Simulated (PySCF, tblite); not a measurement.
Isomers of C4H9NO. All values are computed: GFN2-xTB (tblite) harmonic vibrations without scaling, gas phase. Errors from tens to a few hundred cm⁻¹ against measured bands are possible. One conformer each.

Electronic energies: PBE0/pcSseg-1 single points on the GFN2-xTB geometries (PySCF, gas phase).

```
     SMILES  electronic energy, lowest = 0 (kJ/mol)
CC(C)C(N)=O                                     0.0
  C=C(CN)OC                                   188.2
   C1COCCN1                                   134.3
  CCC(=O)NC                                    16.0
```

Question: How do GFN2-xTB zero-point energies change the relative energies?

Answer: 
```
     SMILES  ZPE (kJ/mol)  of it from modes above 1550 cm⁻¹  electronic (kJ/mol)  with ZPE, lowest = 0 (kJ/mol)  lowest mode (cm⁻¹)  rings
CC(C)C(N)=O         335.0                             179.1                  0.0                            0.0                  40      0
  CCC(=O)NC         334.3                             175.1                 16.0                           15.2                  22      0
   C1COCCN1         344.8                             160.8                134.3                          144.0                 226      1
  C=C(CN)OC         333.2                             185.9                188.2                          186.3                  58      0
```

The zero-point energies span 11.6 kJ/mol, from `C=C(CN)OC` to `C1COCCN1`. The order is unchanged.

Question: And how do the electronic energies of GFN2-xTB itself compare?

Answer: `CC(C)C(N)=O` 2.1; `CCC(=O)NC` 0.0; `C1COCCN1` 39.4; `C=C(CN)OC` 150.1 kJ/mol, lowest = 0. Against the energies above, taken from the same isomer `CC(C)C(N)=O`, the largest difference is 97.0 kJ/mol.

Question: What do entropy and thermal enthalpy add at 298.15 K and 1 bar (rigid rotor, harmonic oscillator, one conformer each)?

Answer: 
```csv
SMILES,point group,symmetry number,S (J/(mol K)),H − H(0) (kJ/mol),ZPE + H − H(0) − TS (kJ/mol)
CC(C)C(N)=O,C1,1,356.0,22.85,251.7
C1COCCN1,Cs,1,306.8,16.61,269.9
C=C(CN)OC,C1,1,351.8,22.22,250.5
```

Not tabulated: `CCC(=O)NC` (lowest mode only 22 cm⁻¹).

Wall-clock times with 15 atoms in the input, where recorded: PBE0/pcSseg-1 NMR shielding in PySCF (4 runs), 11 to 17 s each. They ran on one thread of Arm Neoverse V2 (where recorded). The times give a sense of scale. Some hosts were shared with other jobs, which can slow a run.
